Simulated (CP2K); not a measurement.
# BPH6 (SMILES [BH3-][PH3+]): HF/def2-SVPD

What is the energy change on altering one bond length of BPH6 at HF/def2-SVPD? 

The calculation is run with CP2K 2026.2.

### Step 1. The system as given

BPH6 has 8 atoms, charge 0, and is taken as a singlet. SMILES: `[BH3-][PH3+]`. Geometry: relaxed at PBE0-D4/def2-TZVP.

Bond lengths: B1–P2 1.910 Å, B1–H3 1.209 Å, B1–H4 1.209 Å, B1–H5 1.209 Å, P2–H6 1.408 Å, P2–H7 1.409 Å, P2–H8 1.408 Å. Some angles: B1–P2–H6 118.0°, B1–P2–H7 118.1°, B1–P2–H8 118.0°, P2–B1–H3 103.8°, P2–B1–H4 103.8°, P2–B1–H5 103.8°, H6–P2–H7 99.7°, H6–P2–H8 99.7°, H7–P2–H8 99.7°, H3–B1–H4 114.5°.

### Step 2. The energy at HF/def2-SVPD

The input, run.inp:

```
&GLOBAL
 PROJECT run
 RUN_TYPE ENERGY
 PRINT_LEVEL MEDIUM
&END GLOBAL

&FORCE_EVAL
 METHOD QUICKSTEP
 &DFT
  BASIS_SET_FILE_NAME ./def2_svpd.basis
  POTENTIAL_FILE_NAME POTENTIAL
  &QS
   METHOD GAPW
   EPS_DEFAULT 1.0E-10
  &END QS
  &MGRID
   CUTOFF 280
   REL_CUTOFF 50
   NGRIDS 4
  &END MGRID
  &POISSON
   PERIODIC NONE
   POISSON_SOLVER WAVELET
  &END POISSON
  &SCF
   SCF_GUESS ATOMIC
   EPS_SCF 1.0E-07
   MAX_SCF 80
   ADDED_MOS 3
   &DIAGONALIZATION
    ALGORITHM STANDARD
   &END DIAGONALIZATION
   &MIXING
    METHOD DIRECT_P_MIXING
    ALPHA 0.4
   &END MIXING
  &END SCF
  &XC
   &XC_FUNCTIONAL NONE
   &END XC_FUNCTIONAL
   &HF
    FRACTION 1
    &SCREENING
     EPS_SCHWARZ 1.0E-10
    &END SCREENING
    &MEMORY
     MAX_MEMORY 1050
    &END MEMORY
   &END HF
  &END XC
  &PRINT
   &MOMENTS
    PERIODIC F
    REFERENCE COM
    MAX_MOMENT 1
   &END MOMENTS
   &MO ON
    ENERGIES T
    OCCUPATION_NUMBERS T
    NDIGITS 6
    &EACH
     QS_SCF 0
    &END EACH
    ADD_LAST NUMERIC
   &END MO
   &LOWDIN ON
   &END LOWDIN
   &HIRSHFELD OFF
   &END HIRSHFELD
   &MO_MOLDEN ON
    NDIGITS 8
   &END MO_MOLDEN
  &END PRINT
 &END DFT
 &SUBSYS
  &CELL
   ABC 15.1 15.1 15.1
   PERIODIC NONE
  &END CELL
  &COORD
   B     -0.556100     0.227200    -0.914000
   P      0.433900    -0.181600     0.667700
   H     -1.693400     0.343100    -0.520100
   H     -0.367800    -0.730200    -1.628000
   H     -0.055500     1.254200    -1.309900
   H      0.418800     0.755700     1.718800
   H      1.823100    -0.380300     0.547100
   H      0.089200    -1.345200     1.382600
  &END COORD
  &TOPOLOGY
   &CENTER_COORDINATES
   &END CENTER_COORDINATES
  &END TOPOLOGY
  &KIND B
   BASIS_SET def2-SVPD
   POTENTIAL ALL
   LEBEDEV_GRID 194
   RADIAL_GRID 100
  &END KIND
  &KIND P
   BASIS_SET def2-SVPD
   POTENTIAL ALL
   LEBEDEV_GRID 194
   RADIAL_GRID 100
  &END KIND
  &KIND H
   BASIS_SET def2-SVPD
   POTENTIAL ALL
   LEBEDEV_GRID 194
   RADIAL_GRID 100
  &END KIND
 &END SUBSYS
&END FORCE_EVAL
```

Run with:

```bash
$ OMP_NUM_THREADS=1 cp2k.psmp -i run.inp -o run.out
```

What it wrote:

```text
CP2K| version string:                                       CP2K version 2026.2
[...]
 GLOBAL| Method name                                                        CP2K
[...]
 GLOBAL| Run type                                                         ENERGY
[...]
 DFT| Spin restricted Kohn-Sham (RKS) calculation                            RKS
 DFT| Multiplicity                                                             1
[...]
 DFT| Charge                                                                   0
[...]
 QS| Method:                                                                GAPW
[...]
 QS| Density cutoff [a.u.]:                                                140.0
[...]
 QS| Relative density cutoff [a.u.]:                                        25.0
[...]
                             - Atoms:                                          8
[...]
                             - Spherical basis functions:                     92
[...]
 Number of electrons:                                                         26
[...]
     1 P_Mix/Diag. 0.40E+00    5.3     0.42063868      -369.1922469577 -3.69E+02
[...]
    16 DIIS/Diag.  0.26E-07    2.1     0.00000003      -368.7564370013  7.96E-13
  *** SCF run converged in    16 steps ***
[...]
  Overlap energy of the core charge distribution:               0.00001179406626
  Self energy of the core charge distribution:               -172.32292144370371
  Core Hamiltonian energy:                                   -197.13119681390927
  Hartree energy:                                              42.05255638247810
  Exchange-correlation energy:                                  0.00000000000000
  Hartree-Fock Exchange energy:                               -28.64514248071153
[...]
                     Mulliken Population Analysis
 #  Atom  Element  Kind  Atomic population                           Net charge
       1     B        1          5.489679                             -0.489679
       2     P        2         15.312292                             -0.312292
       3     H        3          0.936356                              0.063644
       4     H        3          0.936244                              0.063756
       5     H        3          0.936352                              0.063648
       6     H        3          0.796395                              0.203605
       7     H        3          0.796335                              0.203665
       8     H        3          0.796346                              0.203654
 # Total charge                             26.000000                  0.000000
[...]
  Dipole moment [Debye]
    X=  0.2281368E+01 Y= -0.9421458E+00 Z=  0.3644795E+01  Total=      4.4019095
 ENERGY| Total FORCE_EVAL ( QS ) energy [hartree]           -368.756437001296774
[...]
```

Wall time 39 s (1 thread of Arm Neoverse V1, shared host); peak memory 1.3 GiB.

### Step 3. The distorted shape, same level

The input, molecule.xyz:

```xyz
8

B     -0.706277    -0.080894    -0.795232
P      0.283723    -0.489694     0.786468
H     -1.843577     0.035006    -0.401332
H     -0.517977    -1.038294    -1.509232
H     -0.055500     1.254200    -1.309900
H      0.268623     0.447606     1.837568
H      1.672923    -0.688394     0.665868
H     -0.060977    -1.653294     1.501368
```

The input, qs.inp:

```
&GLOBAL
    PROJECT_NAME qs
    RUN_TYPE ENERGY
    PRINT_LEVEL MEDIUM
&END GLOBAL

&FORCE_EVAL
    METHOD QS
    &DFT
        BASIS_SET_FILE_NAME ./def2_svpd.basis
        POTENTIAL_FILE_NAME POTENTIAL
        ! Quickstep
        &QS
            METHOD GAPW
            EPS_DEFAULT 1.0E-10
        &END QS
        ! real-space grids
        &MGRID
            CUTOFF 280
            REL_CUTOFF 50
            NGRIDS 4
        &END MGRID
        ! isolated system
        &POISSON
            PERIODIC NONE
            POISSON_SOLVER WAVELET
        &END POISSON
        ! SCF settings
        &SCF
            SCF_GUESS ATOMIC
            EPS_SCF 1.0E-07
            MAX_SCF 150
            ADDED_MOS 5
            &DIAGONALIZATION
                ALGORITHM STANDARD
            &END DIAGONALIZATION
            &MIXING
                METHOD DIRECT_P_MIXING
                ALPHA 0.4
            &END MIXING
        &END SCF
        &XC
            &XC_FUNCTIONAL NONE
            &END XC_FUNCTIONAL
            &HF
                FRACTION 1
                &SCREENING
                    EPS_SCHWARZ 1.0E-10
                &END SCREENING
                &MEMORY
                    MAX_MEMORY 1050
                &END MEMORY
            &END HF
        &END XC
        ! extra output
        &PRINT
            &MOMENTS
                PERIODIC F
                REFERENCE COM
                MAX_MOMENT 1
            &END MOMENTS
            &MO ON
                ENERGIES T
                OCCUPATION_NUMBERS T
                NDIGITS 6
                &EACH
                    QS_SCF 0
                &END EACH
                ADD_LAST NUMERIC
            &END MO
            &LOWDIN ON
            &END LOWDIN
            &HIRSHFELD OFF
            &END HIRSHFELD
        &END PRINT
    &END DFT
    ! structure
    &SUBSYS
        &CELL
            ABC 15.1 15.1 15.1
            PERIODIC NONE
        &END CELL
        &TOPOLOGY
            COORD_FILE_NAME molecule.xyz
            COORD_FILE_FORMAT XYZ
            &CENTER_COORDINATES
            &END CENTER_COORDINATES
        &END TOPOLOGY
        &KIND B
            BASIS_SET def2-SVPD
            POTENTIAL ALL
            LEBEDEV_GRID 194
            RADIAL_GRID 100
        &END KIND
        &KIND P
            BASIS_SET def2-SVPD
            POTENTIAL ALL
            LEBEDEV_GRID 194
            RADIAL_GRID 100
        &END KIND
        &KIND H
            BASIS_SET def2-SVPD
            POTENTIAL ALL
            LEBEDEV_GRID 194
            RADIAL_GRID 100
        &END KIND
    &END SUBSYS
&END FORCE_EVAL
```

Run with:

```bash
$ OMP_NUM_THREADS=1 cp2k.psmp -i qs.inp > qs.out 2>&1
```

What it wrote:

```text
CP2K| version string:                                       CP2K version 2026.2
[...]
 GLOBAL| Method name                                                        CP2K
[...]
 GLOBAL| Run type                                                         ENERGY
[...]
 DFT| Spin restricted Kohn-Sham (RKS) calculation                            RKS
 DFT| Multiplicity                                                             1
[...]
 DFT| Charge                                                                   0
[...]
 QS| Method:                                                                GAPW
[...]
 QS| Density cutoff [a.u.]:                                                140.0
[...]
 QS| Relative density cutoff [a.u.]:                                        25.0
[...]
                             - Atoms:                                          8
[...]
                             - Spherical basis functions:                     92
[...]
 Number of electrons:                                                         26
[...]
     1 P_Mix/Diag. 0.40E+00    5.5     0.41559672      -369.0329806434 -3.69E+02
[...]
    16 DIIS/Diag.  0.27E-07    2.1     0.00000004      -368.7259584172 -3.41E-13
  *** SCF run converged in    16 steps ***
[...]
  Overlap energy of the core charge distribution:               0.00000800222650
  Self energy of the core charge distribution:               -172.32292144370371
  Core Hamiltonian energy:                                   -197.31809155633934
  Hartree energy:                                              42.21067941724446
  Exchange-correlation energy:                                  0.00000000000000
  Hartree-Fock Exchange energy:                               -28.56099526028875
[...]
                     Mulliken Population Analysis
 #  Atom  Element  Kind  Atomic population                           Net charge
       1     B        1          5.384514                             -0.384514
       2     P        2         15.308706                             -0.308706
       3     H        3          0.950140                              0.049860
       4     H        3          0.950015                              0.049985
       5     H        3          1.027050                             -0.027050
       6     H        3          0.793139                              0.206861
       7     H        3          0.793060                              0.206940
       8     H        3          0.793375                              0.206625
 # Total charge                             26.000000                 -0.000000
[...]
  Dipole moment [Debye]
    X=  0.2010475E+01 Y= -0.1640900E+01 Z=  0.3997621E+01  Total=      4.7660817
 ENERGY| Total FORCE_EVAL ( QS ) energy [hartree]           -368.725958417178674
[...]
```

Run time: 40 s. Hardware: 1 thread of Arm Neoverse V1, shared host; peak memory 1.3 GiB.

### Step 4. Summary of results

Level: HF/def2-SVPD.

```
                                                         quantity          value
                                        first shape: total energy  -368.75644 Eh
                                       first shape: dipole moment         4.40 D
                                         first shape: HOMO energy      -11.88 eV
                                         first shape: LUMO energy        2.15 eV
                                       first shape: HOMO–LUMO gap       14.03 eV
                                    distorted shape: total energy  -368.72596 Eh
                                   distorted shape: dipole moment         4.77 D
                                     distorted shape: HOMO energy      -10.48 eV
                                     distorted shape: LUMO energy        2.20 eV
                                   distorted shape: HOMO–LUMO gap       12.68 eV
energy change with the B1–H5 bond stretched from 1.209 to 1.572 Å       0.829 eV
```

**Reading.** With the B1–H5 bond stretched from 1.209 to 1.572 Å the energy rises by 0.83 eV (80.0 kJ/mol). The first shape isn't relaxed at this level, so the change isn't measured from a minimum.
